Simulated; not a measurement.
`C=CC(C)Cl` → `C=CCCl` + `[CH2]` (triplet) at 298.15 K and 1 bar (formal loss of a carbene).

Isolated molecules relaxed with PBE0-D4/def2-TZVP; ΔE leaves out vibrations. CCSD(T)/CBS is the MP2 limit (def2-TZVPP, def2-QZVPP) plus CCSD(T) − MP2 in def2-TZVPP, frozen cores. This one scheme is used for every species. Triplets are unrestricted, without spin–orbit coupling. Each species was taken in one conformer, which may not be the lowest.

```json
{"species": "`C=CC(C)Cl`", "CCSD(T)/CBS energy (Eh)": "-616.18658", "H − E (kJ/mol)": "280.3", "S (J/(mol·K))": "325.1"}
{"species": "`C=CCCl`", "CCSD(T)/CBS energy (Eh)": "-576.92074", "H − E (kJ/mol)": "203.2", "S (J/(mol·K))": "297.1"}
{"species": "`[CH2]` (triplet)", "CCSD(T)/CBS energy (Eh)": "-39.09499", "H − E (kJ/mol)": "55.4", "S (J/(mol·K))": "195.3"}
```

H − E and S are ideal-gas, rigid-rotor, harmonic terms from PBE0-D4/def2-TZVP, for one conformer and one mirror image of each species, with the whole ground term of open shells counted as degenerate. 1 Eh = 2625.50 kJ/mol, R = 8.31446 J/(mol·K).

**Question.** By hand: ΔE, ΔH, ΔS and ΔG.

**Answer.** ΔE = (-576.92074) + (-39.09499) − (-616.18658) = 0.17085 Eh = 448.6 kJ/mol. Δ(H − E) = 203.2 + 55.4 − 280.3 = -21.7, so ΔH = 426.9 kJ/mol. ΔS = 297.1 + 195.3 − 325.1 = 167.3 J/(mol·K). ΔG = 426.9 − 298.15 × (167.3)/1000 = 377.0 kJ/mol.

**Question.** By hand: the equilibrium constant, and the temperature at which ΔG would vanish if ΔH and ΔS stayed fixed.

**Answer.** log₁₀ K = −ΔG/(RT ln 10) = -66.0. ΔG = 0 at ΔH/ΔS = 2552 K, far beyond where these terms or the molecules hold.

The number of gas molecules changes by +1, which sets the sign of ΔS. A doubt of 5 kJ/mol in ΔE shifts log₁₀ K by 0.9 here. Other conformers and mirror images would add mixing entropy, several J/(mol·K) or more a flexible species. A triplet takes part, so the spin changes. These are equilibria of isolated gas molecules and say nothing of rates. Largest T1 diagnostic: 0.011 (customary marks: 0.02 for closed shells, 0.045 for open ones).

Wall times of runs on species here (3 to 12 atoms): PBE0-D4/def2-TZVPP single point (3 runs), 0.5 to 3.2 s each on 2 to 4 threads; CCSD(T)/def2-QZVPP single point, 5.5 s on 2 threads; PBE0-D4/def2-TZVP relaxation (3 runs), 2.4 to 30 s each on 2 to 4 threads; MP2/def2-QZVPP single point (2 runs), 11 to 28 s each on 4 threads; CCSD(T)/def2-TZVPP single point (3 runs), 1 s to 3.1 min each on 2 to 4 threads; PBE0-D4/def2-TZVP vibrational analysis (3 runs), 1.9 s to 2.8 min each on 2 to 4 threads. They ran on AMD EPYC 7R13 or Arm Neoverse V1. The hosts were shared, so the times are rough. The program was a development build.
